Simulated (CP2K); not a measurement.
# SiNH4O (SMILES [NH][SiH2]O), step by step, part 2 of 2

CP2K 2026.2. Earlier steps stand in the parts before.

**3. The harmonic vibrations at MNDOD (run 2)**

The input, molecule.xyz:

```xyz
7

N      4.832007     4.991116     6.568472
Si     6.211239     5.383157     5.465920
O      7.369537     4.147772     5.646187
H      3.921808     4.812810     6.197803
H      5.868092     5.420605     4.091732
H      6.687016     6.659232     5.859754
H      7.786866     3.862422     6.443761
```

The input, run.inp:

```
&GLOBAL
 PROJECT_NAME run
 RUN_TYPE VIBRATIONAL_ANALYSIS
 PRINT_LEVEL LOW
&END GLOBAL

&VIBRATIONAL_ANALYSIS
 DX 0.005
 INTENSITIES T
 NPROC_REP 1
 &PRINT
  &PROGRAM_RUN_INFO ON
  &END PROGRAM_RUN_INFO
 &END PRINT
&END VIBRATIONAL_ANALYSIS

&FORCE_EVAL
 METHOD QUICKSTEP
 &DFT
  MULTIPLICITY 2
  UKS T
  &QS
   METHOD MNDOD
   EPS_DEFAULT 1.0E-10
   &SE
    &COULOMB
     CUTOFF [angstrom] 50
     RC_RANGE [angstrom] 0
    &END COULOMB
    &EXCHANGE
     CUTOFF [angstrom] 50
     RC_RANGE [angstrom] 0
    &END EXCHANGE
   &END SE
  &END QS
  &POISSON
   PERIODIC NONE
   POISSON_SOLVER ANALYTIC
  &END POISSON
  &SCF
   SCF_GUESS ATOMIC
   EPS_SCF 1.0E-08
   MAX_SCF 100
   ADDED_MOS 2
   &DIAGONALIZATION
    ALGORITHM STANDARD
   &END DIAGONALIZATION
   &MIXING
    METHOD DIRECT_P_MIXING
    ALPHA 0.4
   &END MIXING
  &END SCF
  &PRINT
   &MOMENTS
    PERIODIC F
    REFERENCE COM
    MAX_MOMENT 1
   &END MOMENTS
   &MULLIKEN OFF
   &END MULLIKEN
   &HIRSHFELD OFF
   &END HIRSHFELD
  &END PRINT
 &END DFT
 &SUBSYS
  &CELL
   ABC 11.9 10.8 10.5
   PERIODIC NONE
  &END CELL
  &TOPOLOGY
   COORD_FILE_NAME molecule.xyz
   COORD_FILE_FORMAT XYZ
   &CENTER_COORDINATES
   &END CENTER_COORDINATES
  &END TOPOLOGY
 &END SUBSYS
&END FORCE_EVAL
```

On the command line:

```bash
$ OMP_NUM_THREADS=1 cp2k.psmp run.inp > run.out
```

Output:

```text
CP2K| version string:                                       CP2K version 2026.2
 CP2K| Input file name                                                   run.inp

 GLOBAL| Basis set file name                                           BASIS_SET
 GLOBAL| Potential file name                                           POTENTIAL
 GLOBAL| Coordinate file name                                       molecule.xyz
 GLOBAL| Method name                                                        CP2K
 GLOBAL| Project name                                                        run
 GLOBAL| Run type                                           VIBRATIONAL_ANALYSIS
 GLOBAL| FFT library                                                       FFTW3
 GLOBAL| Diagonalization library                                       ScaLAPACK
 GLOBAL| Global print level                                                  LOW
 GLOBAL| Total number of message passing processes                             1
 GLOBAL| Number of threads for this process                                    1
 GLOBAL| CPU model name                                                  UNKNOWN

 GENERATE|  Preliminary Number of Bonds generated:                             0
 GENERATE|  Achieved consistency in connectivity generation.

                                   2008 - 2015

 SEMIEMPIRICAL|                             Coulomb Integral cutoff/taper values
 SEMIEMPIRICAL| Cutoff [a.u.]                                             94.486
 SEMIEMPIRICAL| Taper  [a.u.]                                             94.486
 SEMIEMPIRICAL| Range  [a.u.]                                              0.000

 SEMIEMPIRICAL|                            Exchange Integral cutoff/taper values
 SEMIEMPIRICAL| Cutoff [a.u.]                                             94.486
 SEMIEMPIRICAL| Taper  [a.u.]                                             94.486
 SEMIEMPIRICAL| Range  [a.u.]                                              0.000

 TOTAL NUMBERS AND MAXIMUM NUMBERS

  Total number of            - Atomic kinds:                                   4
                             - Atoms:                                          7
                             - Shell sets:                                    11
                             - Shells:                                        11
                             - Primitive Cartesian functions:                 66
                             - Cartesian basis functions:                     22
                             - Spherical basis functions:                     21

  Maximum angular momentum of the orbital basis functions:                     2

 SCF PARAMETERS         Density guess:                                    ATOMIC
                        --------------------------------------------------------
                        max_scf:                                             100
                        max_scf_history:                                       0
                        max_diis:                                              4
                        --------------------------------------------------------
                        eps_scf:                                        1.00E-08
                        eps_scf_history:                                0.00E+00
                        eps_diis:                                       1.00E-01
                        eps_eigval:                                     1.00E-05
                        --------------------------------------------------------
                        level_shift [a.u.]:                             0.000000
                        added MOs                                         2    2
                        --------------------------------------------------------
                        Mixing method:                           DIRECT_P_MIXING
                        --------------------------------------------------------
                        No outer SCF

Program received signal SIGABRT: Process abort signal.

Backtrace for this error:
#0  0x434443caf957 in ???
#1  0x434464564cac in __pthread_kill_implementation
#2  0x43446450bfb7 in raise
#3  0x4344644f5d37 in abort
#4  0x434444382d83 in ???
#5  0x434444384297 in ???
#6  0x4344452599ab in ???
#7  0x434445263c7b in ???
#8  0x4344450d555b in ???
#9  0x434443f64d13 in ???
#10  0x434443d5a0cf in ???
#11  0x434443d55f43 in ???
#12  0x434443d569cb in ???
#13  0x434446314dcb in ???
#14  0x43444594807b in ???
#15  0x434444636e43 in ???
#16  0x434444639d0b in ???
#17  0x434443d50db3 in ???
#18  0x434443d4ef13 in ???
#19  0x4344644f6573 in __libc_start_call_main
#20  0x4344644f6657 in __libc_start_main_impl
#21  0x434443d4f06f in ???
#22  0xffffffffffffffff in ???
```

Run time: 0.66 s. Hardware: 1 thread of Arm Neoverse N1, shared host; peak memory 0.14 GiB.

The job broke off with an error.

**4. What came out**

This closing draws on all 2 parts.

```
                             quantity                value
run 1, MNDOD: total energy at the end         -24.71022 Eh
          run 1, MNDOD: dipole moment               0.58 D
      run 1, MNDOD: heat of formation       -30.1 kcal/mol
                         run 2, MNDOD  no result (crashed)
```

In words: The optimisation (run 1, MNDOD) took 31 steps. 1 of the 2 runs did not end normally.
